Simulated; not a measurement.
Job for the program: R-B3LYP/def2-TZVPPD on H2O (SMILES O) with ghost functions, monomers drawn apart or pushed together. Files ending in .json are basis or fitting sets from the Basis Set Exchange.

Input:
```yaml
crystal:
  periodic: [false, false, false]
  atoms:
    - {symbol: O, position_ang: [-0.00559085, -0.18166997, 3.23613378]}
    - {symbol: H, position_ang: [0.15889024, 0.74710355, 3.00416269]}
    - {symbol: H, position_ang: [-0.87699985, -0.20763780, 3.65364493]}
basis:
  gaussian:
    orbitals: def2-TZVPPD.json
    ghost_atoms:
      - {symbol: Ga, position_ang: [-0.02731395, -1.20651865, 1.50893176]}
      - {symbol: I, position_ang: [-0.16180392, 1.06806160, 0.28493848]}
      - {symbol: H, position_ang: [1.39649928, -1.83709612, 1.48392398]}
      - {symbol: H, position_ang: [-1.41062723, -1.91961830, 1.66194848]}
hamiltonian:
  xc: {name: B3LYP}
scf: {lower_state_search: off}
```

Q: What total energy does the run end on?

A: -76.4693 hartree.
